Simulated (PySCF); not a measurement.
Compound: C₄H₅FO.
Atom-mapped SMILES: `[O:1]=[C:2]=[CH:3][CH2:4][CH2:5][F:6]`

Computed with delta-SCF UKS SCAN, pcX-2 on the ionised atom, pcseg-1 elsewhere, spin-free X2C (PySCF). These are vertical core ionisation energies against the vacuum level, from separate self-consistent calculations with and without the core hole.

Some binding energies are withheld.

| atom(s) | bonded to | level | binding energy (eV) |
| --- | --- | --- | --- |
| C2 | O (double bond) and C (double bond) | C 1s | ? |
| C3 | C (double bond), C and H | C 1s | ? |
| C4 | 2 C and 2 H | C 1s | 291.65 |
| C5 | F, C and 2 H | C 1s | ? |
| O1 | C (double bond) | O 1s | 539.63 |
| F6 | C | F 1s | 692.55 |

Task: What is the C 1s binding energy of C5?

Result: 293.19 eV (sp3 C–F carbon). The other listed C 1s value is that of C4; the shift against it is +1.54 eV.

Task: Fill in C 1s for C2.

Result: 294.00 eV (central carbon of a ketene). The other listed C 1s value is that of C4; the shift against it is +2.35 eV.

Task: What is the C 1s binding energy of C3?

Result: 290.87 eV (outer carbon of cumulated double bonds). The other listed C 1s value is that of C4; the shift against it is -0.78 eV.

Lowest listed C 1s: C3, bonded to C (double bond), C and H. Highest, 3.13 eV above it: C2, bonded to O (double bond) and C (double bond).

Task: What is the longest wavelength that can ionise F 1s of F6 vertically?

Result: λ = hc/E = 12398.42 eV Å / 692.55 eV = 17.903 Å.

Isolated species at its GFN2-xTB geometry (one conformer only).

The values belong to the conformer `[O:1]=[C:2]=[CH:3][CH2:4][CH2:5][F:6]`: C2–C3–C4–C5 110°, C3–C4–C5–F6 64°.

The PySCF run behind this (11 atoms in its input) needed 43 s on one thread (processor not recorded).
